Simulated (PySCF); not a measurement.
# Substituent effects on chemical shifts

Parent skeleton `[CH2:1]=[CH:2][F:3]`; one hydrogen on atom 1 is replaced by X. Hydrogens on one atom are averaged.

[PySCF 2.14: shielding tensors at PBE0/pcSseg-1 (GIAO); GFN2-xTB structure; one conformer; fast rotation and ring inversion assumed for equivalent nuclei; no solvent model; non-relativistic]

δ = σ(ref) − σ, references computed at the same level: 13C, 1H vs TMS; 19F against CFCl3.

Parent (X = H): C1 100.1, C2 165.4, F3 -105.4, H(C1) 4.89, H(C2) 6.94 ppm. Effects are Δδ = δ(X) − δ(H), positive for deshielding.

Four derivatives gave (Δδ, ppm):
```
compound     C1     C2     F3  H(C1)  H(C2)
       1   +3.8   -6.8  -12.0  +0.48  -0.08
       2  +46.3  -22.3  -93.6  +2.38  -0.14
       3  +19.8  -18.6  -73.2  +2.72  +0.15
       4  +21.2   +5.4  +28.1  +1.11  +0.50
```

Their substituents are CF=CF2, NHCOCH3, OC2H5, SO2CF3. Which is which?

Answers

1: X = CF=CF2 (F/C=C\C(F)=C(F)F); 2: X = OC2H5 (CCO/C=C/F); 3: X = NHCOCH3 (CC(=O)N/C=C/F); 4: X = SO2CF3 (O=S(=O)(/C=C\F)C(F)(F)F).

Unscaled 19F shifts against computed CFCl3 carry errors that often reach 10 to 50 ppm.

Cost: 5 timed runs behind this (PBE0/pcSseg-1 NMR shielding; inputs of 6 to 13 atoms) took 2.5 to 28 s of wall time each (median 15 s), on one thread (processor not recorded).
